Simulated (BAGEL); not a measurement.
# C3H8O2 (1,3-propanediol): B3LYP/6-31G(d) (density fitting with cc-pvqz-jkfit, spherical functions)

What is the energy change on altering one bond length of C3H8O2 (1,3-propanediol) at B3LYP/6-31G* (density fitting with cc-pvqz-jkfit, spherical functions)? 

The results are computed with BAGEL 1.2.2.

2 further runs of the same task are left out: 2 that didn't finish. Runs told in other sessions of the task aren't counted.

### 1 The molecule

The species is C3H8O2 (13 atoms), meant as a singlet with charge 0. SMILES: `OCCCO`. Geometry: relaxed at PBE0-D4/def2-TZVP. This is one conformer, not always the lowest.

Bond lengths: O1–C2 1.414 Å, C2–C3 1.517 Å, C3–C4 1.517 Å, C4–O5 1.413 Å, O1–H6 0.961 Å, C2–H7 1.098 Å, C2–H8 1.094 Å, C3–H9 1.095 Å, C3–H10 1.099 Å, C4–H11 1.097 Å, C4–H12 1.094 Å, O5–H13 0.960 Å. Some angles: O1–C2–C3 113.3°, C2–C3–C4 113.0°, C3–C4–O5 112.8°, O1–C2–H7 110.9°, O1–C2–H8 105.5°, C3–C2–H7 109.9°, C3–C2–H8 110.0°, C2–O1–H6 108.2°, C2–C3–H9 109.3°, C2–C3–H10 109.2°.

### 2 The energy at B3LYP/6-31G(d) (density fitting with cc-pvqz-jkfit, spherical functions)

File input.json:

```json
{ "bagel" : [

{
  "title" : "molecule",
  "basis" : "6-31gs.json",
  "df_basis" : "cc-pvqz-jkfit",
  "angstrom" : true,
  "geometry" : [
    { "atom" : "O", "xyz" : [   -1.700630,   -0.003470,    1.174870 ] },
    { "atom" : "C", "xyz" : [   -0.319630,   -0.261510,    1.337730 ] },
    { "atom" : "C", "xyz" : [    0.526130,    0.253050,    0.188020 ] },
    { "atom" : "C", "xyz" : [    0.198030,   -0.412790,   -1.135130 ] },
    { "atom" : "O", "xyz" : [    1.011020,    0.045840,   -2.196220 ] },
    { "atom" : "H", "xyz" : [   -1.833810,    0.947480,    1.200030 ] },
    { "atom" : "H", "xyz" : [    0.046680,    0.152680,    2.286240 ] },
    { "atom" : "H", "xyz" : [   -0.231950,   -1.349500,    1.408190 ] },
    { "atom" : "H", "xyz" : [    1.584880,    0.091560,    0.416950 ] },
    { "atom" : "H", "xyz" : [    0.389740,    1.340160,    0.097900 ] },
    { "atom" : "H", "xyz" : [   -0.866850,   -0.287680,   -1.364810 ] },
    { "atom" : "H", "xyz" : [    0.386640,   -1.487450,   -1.061070 ] },
    { "atom" : "H", "xyz" : [    0.809710,    0.971640,   -2.352680 ] }
  ]
},
{
  "title" : "ks",
  "xc_func" : "b3lyp"
},
{
  "title" : "print",
  "file" : "orbitals.molden",
  "orbitals" : true
}

]}
```

The basis set 6-31G* is read from a file made from the Basis Set Exchange's data (not shown).

Started as:

```console
$ BAGEL_NUM_THREADS=1 BAGEL input.json > input.out
```

Standard output:

```text
* using 1 threads per process

  ===============================================================
  ===============================================================

  *** Geometry ***

  { "atom" : "O", "xyz" : [     -3.213725,     -0.006557,      2.220183 ] },
  { "atom" : "C", "xyz" : [     -0.604013,     -0.494182,      2.527943 ] },
  { "atom" : "C", "xyz" : [      0.994242,      0.478195,      0.355306 ] },
  { "atom" : "C", "xyz" : [      0.374222,     -0.780060,     -2.145085 ] },
  { "atom" : "O", "xyz" : [      1.910551,      0.086625,     -4.150254 ] },
  { "atom" : "H", "xyz" : [     -3.465399,      1.790478,      2.267728 ] },
  { "atom" : "H", "xyz" : [      0.088212,      0.288523,      4.320367 ] },
  { "atom" : "H", "xyz" : [     -0.438322,     -2.550185,      2.661093 ] },
  { "atom" : "H", "xyz" : [      2.994989,      0.173023,      0.787921 ] },
  { "atom" : "H", "xyz" : [      0.736502,      2.532535,      0.185004 ] },
  { "atom" : "H", "xyz" : [     -1.638109,     -0.543636,     -2.579117 ] },
  { "atom" : "H", "xyz" : [      0.730644,     -2.810873,     -2.005132 ] },
  { "atom" : "H", "xyz" : [      1.530130,      1.836133,     -4.445921 ] },

  Number of auxiliary basis functions:      938

  Since a DF basis is specified, we compute 2- and 3-index integrals:
    o Being stored without compression. Storage requirement is 0.055 GB

  Number of basis functions:       86
  Number of electrons      :       42

    * METHOD: MOLECULE                             1.24

  *** Kohn-Sham DFT ***

    * Removing 27297 points whose weight is below 1.00e-10
    * Grid points: 166481

  === Nuclear Repulsion ===
   188.3680700715

       - DIIS with orbital gradients will be used.

  === KS iteration (b3lyp / 6-31gs.json) ===
      0       -237.27981888          0.13702110           0.76
      1       -225.92768140          0.14261013           0.75
      2       -219.42794657          0.18795774           0.75
      3       -258.40220785          0.12306991           0.73
      4       -258.00315752          0.11374958           0.72
      5       -268.14403892          0.05083443           0.71
      6       -268.91061836          0.03359858           0.71
      7       -269.33568366          0.01995738           0.71
      8       -269.53668258          0.00433486           0.71
      9       -269.54398576          0.00201307           0.72
     10       -269.54577726          0.00058892           0.72
     11       -269.54595524          0.00009193           0.71
     12       -269.54595858          0.00003458           0.70
     13       -269.54595912          0.00000903           0.71
     14       -269.54595915          0.00000420           0.72
     15       -269.54595916          0.00000068           0.72
     16       -269.54595916          0.00000026           0.72
     17       -269.54595916          0.00000010           0.71
     18       -269.54595916          0.00000003           0.70
     19       -269.54595916          0.00000001           0.70
     20       -269.54595916          0.00000000           0.70
    * SCF iteration converged.

    * Permanent dipole moment:
           (   -0.005904,    -0.860394,    -0.383480) a.u.

    * METHOD: KS                                  16.35

    * METHOD: PRINT                                0.02

  ===============================================================
```

Run time: 18 s. Hardware: 1 thread of Arm Neoverse V1, shared host; peak memory 0.67 GiB.

### 3 The distorted shape, same level

File input.json:

```json
{ "bagel" : [

{
  "title" : "molecule",
  "basis" : "6-31gs.json",
  "df_basis" : "cc-pvqz-jkfit",
  "angstrom" : true,
  "geometry" : [
    { "atom" : "O", "xyz" : [      -2.715568,      -0.620958,       2.554557 ] },
    { "atom" : "C", "xyz" : [      -1.334568,      -0.878998,       2.717417 ] },
    { "atom" : "C", "xyz" : [       0.526130,       0.253050,       0.188020 ] },
    { "atom" : "C", "xyz" : [       0.198030,      -0.412790,      -1.135130 ] },
    { "atom" : "O", "xyz" : [       1.011020,       0.045840,      -2.196220 ] },
    { "atom" : "H", "xyz" : [      -2.848748,       0.329992,       2.579717 ] },
    { "atom" : "H", "xyz" : [      -0.968258,      -0.464808,       3.665927 ] },
    { "atom" : "H", "xyz" : [      -1.246888,      -1.966988,       2.787877 ] },
    { "atom" : "H", "xyz" : [       1.584880,       0.091560,       0.416950 ] },
    { "atom" : "H", "xyz" : [       0.389740,       1.340160,       0.097900 ] },
    { "atom" : "H", "xyz" : [      -0.866850,      -0.287680,      -1.364810 ] },
    { "atom" : "H", "xyz" : [       0.386640,      -1.487450,      -1.061070 ] },
    { "atom" : "H", "xyz" : [       0.809710,       0.971640,      -2.352680 ] }
  ]
},

{
  "title" : "ks",
  "xc_func" : "b3lyp"
},

{
  "title" : "print",
  "file" : "orbitals.molden",
  "orbitals" : true
}

]}
```

The basis set 6-31G* is read from a file made from the Basis Set Exchange's data (not shown).

Started as:

```console
$ BAGEL_NUM_THREADS=1 BAGEL input.json > input.out
```

Standard output:

```text
* using 1 threads per process

  ===============================================================
  ===============================================================

  *** Geometry ***

  { "atom" : "O", "xyz" : [     -5.131680,     -1.173441,      4.827413 ] },
  { "atom" : "C", "xyz" : [     -2.521968,     -1.661065,      5.135174 ] },
  { "atom" : "C", "xyz" : [      0.994242,      0.478195,      0.355306 ] },
  { "atom" : "C", "xyz" : [      0.374222,     -0.780060,     -2.145085 ] },
  { "atom" : "O", "xyz" : [      1.910551,      0.086625,     -4.150254 ] },
  { "atom" : "H", "xyz" : [     -5.383354,      0.623595,      4.874959 ] },
  { "atom" : "H", "xyz" : [     -1.829742,     -0.878360,      6.927598 ] },
  { "atom" : "H", "xyz" : [     -2.356277,     -3.717069,      5.268324 ] },
  { "atom" : "H", "xyz" : [      2.994989,      0.173023,      0.787921 ] },
  { "atom" : "H", "xyz" : [      0.736502,      2.532535,      0.185004 ] },
  { "atom" : "H", "xyz" : [     -1.638109,     -0.543636,     -2.579117 ] },
  { "atom" : "H", "xyz" : [      0.730644,     -2.810873,     -2.005132 ] },
  { "atom" : "H", "xyz" : [      1.530130,      1.836133,     -4.445921 ] },

  Number of auxiliary basis functions:      938

  Since a DF basis is specified, we compute 2- and 3-index integrals:
    o Being stored without compression. Storage requirement is 0.055 GB

  Number of basis functions:       86
  Number of electrons      :       42

    * METHOD: MOLECULE                             1.21

  *** Kohn-Sham DFT ***

    * Removing 23800 points whose weight is below 1.00e-10
    * Grid points: 169978

  === Nuclear Repulsion ===
   158.0742702558

       - DIIS with orbital gradients will be used.

  === KS iteration (b3lyp / 6-31gs.json) ===
      0       -233.53994718          0.13650424           0.75
      1       -179.19268135          0.13855758           0.72
      2        -92.86944532          0.21269899           0.74
      3       -245.78511785          0.12610967           0.74
      4       -255.04720780          0.08924133           0.74
      5       -268.31626518          0.03676040           0.75
      6       -268.75718796          0.02928331           0.74
      7       -269.19608163          0.01403949           0.72
      8       -268.95067847          0.01929430           0.74
      9       -269.34505286          0.00436879           0.75
     10       -269.35232463          0.00375339           0.75
     11       -269.35897405          0.00239863           0.74
     12       -269.36123376          0.00168426           0.75
     13       -269.36263187          0.00097466           0.74
     14       -269.36337612          0.00020551           0.75
     15       -269.36339754          0.00006342           0.78
     16       -269.36339990          0.00003090           0.75
     17       -269.36340055          0.00000641           0.75
     18       -269.36340057          0.00000253           0.75
     19       -269.36340057          0.00000148           0.75
     20       -269.36340057          0.00000069           0.74
     21       -269.36340057          0.00000036           0.75
     22       -269.36340057          0.00000016           0.77
     23       -269.36340057          0.00000003           0.76
     24       -269.36340057          0.00000002           0.78
     25       -269.36340057          0.00000003           0.77
     26       -269.36340057          0.00000000           0.75
    * SCF iteration converged.

    * Permanent dipole moment:
           (    0.471251,    -0.778376,    -0.686899) a.u.

    * METHOD: KS                                  21.45

    * METHOD: PRINT                                0.02

  ===============================================================
```

Run time: 23 s. Hardware: 1 thread of Arm Neoverse V1, shared host; peak memory 0.68 GiB.

### 4 Summary of results

At B3LYP/6-31G* (density fitting with cc-pvqz-jkfit, spherical functions):

| quantity | value |
| --- | --- |
| first shape: total energy | -269.54596 Eh |
| first shape: dipole moment | 2.39 D |
| first shape: HOMO energy | -6.88 eV |
| first shape: LUMO energy | 1.90 eV |
| first shape: HOMO–LUMO gap | 8.78 eV |
| distorted shape: total energy | -269.36340 Eh |
| distorted shape: dipole moment | 2.90 D |
| distorted shape: HOMO energy | -5.12 eV |
| distorted shape: LUMO energy | -2.97 eV |
| distorted shape: HOMO–LUMO gap | 2.15 eV |
| energy change with the C2–C3 bond stretched from 1.517 to 3.338 Å | 4.968 eV |

**Reading.** One bond (distorted shape) is far stretched, which a spin-restricted single reference describes badly; a broken-symmetry solution may lie lower. With the C2–C3 bond stretched from 1.517 to 3.338 Å the energy rises by 4.97 eV (479 kJ/mol). The first shape isn't relaxed at this level, so the change isn't measured from a minimum. A restricted reference can't describe the breaking bond well at this length.
